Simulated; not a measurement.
Rock-salt SrTe: TO(Γ) frequency by level of theory

No measured value is used here.

Task: Put these levels in order of the TO(Γ) frequency that they give for rock-salt SrTe, smallest first: LDA, PBE, r²SCAN.

Result: PBE (111 cm⁻¹), r²SCAN (117 cm⁻¹), LDA (125 cm⁻¹)

Unless a cell is named, each level is at its own relaxed cell (LDA 34.74, PBE 37.91, r²SCAN 37.70 Å³/atom).

Each level is taken at its own relaxed cell. Cutoffs differ between the levels. The program's density-functional and Hartree–Fock values are scalar-relativistic unless marked +SOC, with PAW data made under PBE.
